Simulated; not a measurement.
# [AlH4]− (SMILES [H][Al-]([H])([H])[H]): levels of theory compared

Aim: a comparison of 6 runs (BLYP/3-21G, PBE0/6-31G, r2SCAN/6-31G, MP2/6-31G, CCSDT(Q)/6-31G, CCSD/3-21G) of [AlH4]−. 

Program for the calculation: unnamed code.

6 further runs of the same task are left out: 6 that didn't finish.

### Step 1. The molecule

[AlH4]−: 5 atoms, total charge -1, spin state singlet. SMILES: `[H][Al-]([H])([H])[H]`. The H2–Al1 distance was set to 4.068 Å, away from the relaxed value. At this shape a bond of the SMILES string is far longer than usual.

Bond lengths: Al1–H3 1.628 Å, Al1–H4 1.628 Å, Al1–H5 1.628 Å. Angles: H3–Al1–H4 109.3°, H3–Al1–H5 109.5°, H4–Al1–H5 109.6°.

### Step 2. The energy at BLYP/3-21G (run 1)

File in.yaml:

```yaml
basis:
  gaussian: {orbitals: 3-21G.json}
crystal:
  periodic: [false, false, false]
  atoms:
    - {symbol: Al, position_ang: [-0.022915, 0.026280, -2.440617]}
    - {symbol: H, position_ang: [0.012860, -0.019320, 1.627070]}
    - {symbol: H, position_ang: [1.508575, 0.040360, -2.993487]}
    - {symbol: H, position_ang: [-0.795375, 1.361480, -2.960747]}
    - {symbol: H, position_ang: [-0.789005, -1.299360, -2.994657]}
total_charge: -1
hamiltonian: {xc: {name: BLYP}}
accuracy: high
```

The basis set 3-21G is read from a file made from the Basis Set Exchange's data (not shown).

On the command line:

```sh
$ dft run in.yaml --threads 1 --pin off --max-ram 2610MiB --events-out events.jsonl --progress --plain --runs-dir runs
```

What it wrote:

```text
Warning: RAYON_NUM_THREADS=1 ignored (pool sized by the plan → 1); use --threads N
Functional definition: BLYP
  name "BLYP"
  parameter beta = 0.0042
  parameter a = 0.04918
  parameter b = 0.132
  parameter c = 0.2533
  parameter d = 0.349
  exchange = b88_x(beta = beta)
  correlation = lyp_c(a = a, b = b, c = c, d = d)
408 factors; integrals over basis functions are off by at most 4.0e-9 eV
mean field evaluation 1: about -6618.2207 eV, gradient 1.9e1 eV
mean field evaluation 2: about -6603.9427 eV, gradient 3.0e1 eV
mean field evaluation 4: about -6620.4785 eV, gradient 1.2e1 eV
mean field evaluation 8: about -6621.5868 eV, gradient 2.3e0 eV
mean field evaluation 16: about -6621.6253 eV, gradient 3.6e-3 eV
mean field -6621.62526513 eV, -243.3402401948 hartree, gradient 1.4e-8 eV, S^2 0.000000; 0 other end points of the search recorded, 0 dependent functions left out
reference -6621.62531940 eV, -243.3402421890 hartree; 9, 9 occupied and 12, 12 virtual orbitals, 408 factors
Total energy: -6621.62531940 eV, -243.3402421890 hartree
```

Wall time 0.93 s (1 thread of Arm Neoverse V1, shared host).

### Step 3. The energy at PBE0/6-31G (run 2)

File job.yaml:

```yaml
crystal:
  periodic: [false, false, false]
  atoms:
    - {symbol: Al, position_ang: [-0.022915, 0.026280, -2.440617]}
    - {symbol: H, position_ang: [0.012860, -0.019320, 1.627070]}
    - {symbol: H, position_ang: [1.508575, 0.040360, -2.993487]}
    - {symbol: H, position_ang: [-0.795375, 1.361480, -2.960747]}
    - {symbol: H, position_ang: [-0.789005, -1.299360, -2.994657]}
basis:
  gaussian: {orbitals: 6-31G}
total_charge: -1
hamiltonian: {xc: pbe0}
accuracy: high
```

On the command line:

```sh
$ dft run job.yaml --threads 1 --pin off --max-ram 2610MiB --events-out events.jsonl --progress --plain --runs-dir runs
```

What it wrote:

```text
Warning: RAYON_NUM_THREADS=1 ignored (pool sized by the plan → 1); use --threads N
Functional definition: PBE0
  name "PBE0"
  parameter a = 0.25
  parameter kappa = 0.804
  parameter beta = 0.06672455060314922
  exchange = (1 - a)*pbe_x(kappa = kappa, mu = beta*pi^2/3) + a*exact_x
  correlation = pbe_c(beta = beta)
467 factors; integrals over basis functions are off by at most 4.1e-9 eV
mean field evaluation 1: about -6652.3458 eV, gradient 1.5e1 eV
mean field evaluation 2: about -6639.6235 eV, gradient 2.4e1 eV
mean field evaluation 4: about -6654.6042 eV, gradient 1.8e0 eV
mean field evaluation 8: about -6654.6302 eV, gradient 1.1e-1 eV
mean field evaluation 16: about -6654.6252 eV, gradient 2.6e-5 eV
mean field -6654.62518416 eV, -244.5529648510 hartree, gradient 5.2e-8 eV, S^2 0.000000; 0 other end points of the search recorded, 0 dependent functions left out
reference -6654.62518717 eV, -244.5529649616 hartree; 9, 9 occupied and 12, 12 virtual orbitals, 467 factors
Total energy: -6654.62518717 eV, -244.5529649616 hartree
```

It took 1.1 s on 1 thread of Arm Neoverse V1, shared host.

Runs 3 to 5 aren't shown in full; the table further down has their settings and results.

### Step 4. The energy at CCSD/3-21G (run 6)

in.yaml, as its differences from that of step 2:

```diff
@@ -1,3 +1 @@
-basis:
-  gaussian: {orbitals: 3-21G.json}
 crystal:
@@ -10,4 +8,7 @@
     - {symbol: H, position_ang: [-0.789005, -1.299360, -2.994657]}
+basis:
+  gaussian: {orbitals: 3-21G.json}
 total_charge: -1
-hamiltonian: {xc: {name: BLYP}}
+correlation: {method: ccsd, frozen_orbitals: {Al: 5, H: 0}}
 accuracy: high
+scf: {omitted_lower_state_checks: [cluster_reference, increment]}
```

The basis set 3-21G is read from a file made from the Basis Set Exchange's data (not shown).

On the command line:

```sh
$ dft run in.yaml --threads 1 --pin off --max-ram 2610MiB --events-out events.jsonl --progress --plain --runs-dir runs
```

What it wrote:

```text
Warning: RAYON_NUM_THREADS=1 ignored (pool sized by the plan → 1); use --threads N
[... 11 lines left out ...]
5 core orbitals not correlated: weight in the atoms' cores, before any rotation towards them, 1.000 or more for the frozen orbitals, at most 0.000 for the correlated occupied ones
[... 30 lines left out ...]
WARN: these amplitudes may be one of several solutions (largest doubles amplitude 0.58, level shift 0.51 eV)
Total energy: -6607.95027189 eV, -242.8376934625 hartree
Checks for a lower state left out: cluster_reference, increment
```

Run time: 0.18 s. Hardware: 1 thread of Arm Neoverse V1, shared host.

### Step 5. The series

```
run           level  frozen core orbitals  energy (Eh)  wall time
  1      BLYP/3-21G                     –  -243.340242     0.93 s
  2      PBE0/6-31G                     –  -244.552965      1.1 s
  3    r2SCAN/6-31G                     –  -244.650231      2.3 s
  4       MP2/6-31G                     5  -244.108848     0.18 s
  5  CCSDT(Q)/6-31G                     5  -244.154055      0.5 s
  6      CCSD/3-21G                     5  -242.837693     0.18 s
```

### Step 6. Results

| quantity | value |
| --- | --- |
| run 6: total energy | -242.83769 Eh |
| run 6: correlation energy (5 core orbitals frozen) | -111.3 mEh |
| run 6: T1 diagnostic | 0.124 |

In words: Totals of different functionals can't be ranked against each other. In run 6 the T1 diagnostic is large, so a single reference may not serve. In runs 4, 5, 6 the log says that unrestricted orbitals would lower the reference, so the values rest on an unstable closed-shell determinant (other closed-shell runs at this shape may share the fault). All runs together took 5.1 s, the longest 2.3 s.
